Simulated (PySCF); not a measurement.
**C6H6 (Benzvalene): wB97X/cc-pVDZ**

Aim: the energy change on altering one bond length of C6H6 (Benzvalene) at wB97X/cc-pVDZ, from 2 runs. Input form: a Python script.

The results are computed with PySCF 2.14.0.

2 further runs of the same task are left out: 2 set aside as unsound or not needed.

### Step 1. The molecule

The species is C6H6 (12 atoms), meant as a singlet with charge 0. As SMILES, `C1=CC2C3C1C23`. The coordinates come from a GFN2-xTB relaxation. This is one conformer, not always the lowest.

Bond lengths: C1–C2 1.330 Å, C2–C3 1.489 Å, C3–C4 1.516 Å, C1–C5 1.489 Å, C4–C5 1.516 Å, C3–C6 1.516 Å, C4–C6 1.453 Å, C5–C6 1.516 Å, C1–H7 1.072 Å, C2–H8 1.072 Å, C3–H9 1.080 Å, C4–H10 1.070 Å, C5–H11 1.080 Å, C6–H12 1.070 Å. Some angles: C1–C2–C3 105.5°, C2–C1–C5 105.5°, C2–C3–C4 108.8°, C2–C3–C6 108.7°, C4–C3–C6 57.3°, C3–C4–C5 89.0°, C3–C4–C6 61.4°, C5–C4–C6 61.4°, C1–C5–C4 108.7°, C1–C5–C6 108.7°.

### Step 2. The energy at wB97X/cc-pVDZ

input.py

```python
from pyscf import gto, dft

system = gto.M(
    atom='''
C   -0.521340  -1.187560  -0.595090
C   -0.079530  -1.264360   0.656820
C    0.394960   0.105670   0.996410
C    0.894900   0.776050  -0.268620
C   -0.312440   0.228740  -1.004960
C   -0.431310   1.113330   0.220920
H   -0.945670  -1.945350  -1.223410
H   -0.046380  -2.101720   1.325290
H    0.812640   0.345110   1.962680
H    1.770030   1.326540  -0.544110
H   -0.583160   0.587600  -1.986510
H   -0.952700   2.015930   0.460580
''',
    verbose=3,
    spin=0,
    max_memory=1860,
    charge=0,
    basis='cc-pvdz',
)

calc0 = dft.RKS(system)
calc0.xc = 'wb97x'
calc0.conv_tol = 1e-10
calc0.grids.level = 5
calc0.kernel()
if not calc0.converged:
    calc0 = calc0.newton().run(calc0.mo_coeff, calc0.mo_occ)

energy = calc0.e_tot
print(f'total energy: {energy:.8f} hartree')
```

Run with:

```bash
$ OMP_NUM_THREADS=1 python input.py
```

Output:

```text
converged SCF energy = -232.083578262094
total energy: -232.08357826 hartree
```

It took 76 s on 1 thread of Intel Xeon at 2.70GHz, shared host; peak memory 0.62 GiB.

### Step 3. The distorted shape at the same level

input.py

```python
from pyscf import gto, dft

mol = gto.Mole()
mol.atom = '''
C     -0.783854    -1.352691    -0.512451
C     -0.342044    -1.429491     0.739459
C      0.132446    -0.059461     1.079049
C      0.632386     0.610919    -0.185981
C     -0.574954     0.063609    -0.922321
C     -0.693824     0.948199     0.303559
H     -1.208184    -2.110481    -1.140771
H     -0.308894    -2.266851     1.407929
H      0.550126     0.179979     2.045319
H      1.770030     1.326540    -0.544110
H     -0.845674     0.422469    -1.903871
H     -1.215214     1.850799     0.543219
'''
mol.basis = 'cc-pvdz'
mol.max_memory = 1860
mol.verbose = 3
mol.build()

mf = dft.RKS(mol, xc='wb97x')
mf.conv_tol = 1e-10
mf.grids.level = 5
mf.kernel()
if not mf.converged:
    mf = mf.newton().run(mf.mo_coeff, mf.mo_occ)

energy = mf.e_tot
print('E(%s) = %.9f' % ('WB97X', energy))
```

Run with:

```bash
$ OMP_NUM_THREADS=1 python input.py
```

Output:

```text
converged SCF energy = -232.048183905724
E(WB97X) = -232.048183906
```

It took 72 s on 1 thread of Intel Xeon at 2.70GHz, shared host; peak memory 0.62 GiB.

### Step 4. What came out

At wB97X/cc-pVDZ:

```
                                                          quantity          value
                                         first shape: total energy  -232.08358 Eh
                                        first shape: dipole moment         0.87 D
                                          first shape: HOMO energy       -8.46 eV
                                          first shape: LUMO energy        2.79 eV
                                        first shape: HOMO–LUMO gap       11.25 eV
                                     distorted shape: total energy  -232.04818 Eh
                                    distorted shape: dipole moment         0.73 D
                                      distorted shape: HOMO energy       -8.50 eV
                                      distorted shape: LUMO energy        2.74 eV
                                    distorted shape: HOMO–LUMO gap       11.24 eV
energy change with the C4–H10 bond stretched from 1.070 to 1.391 Å       0.963 eV
```

What this shows: With the C4–H10 bond stretched from 1.070 to 1.391 Å the energy rises by 0.96 eV (22.2 kcal/mol). The first shape isn't relaxed at this level, so the change isn't measured from a minimum.
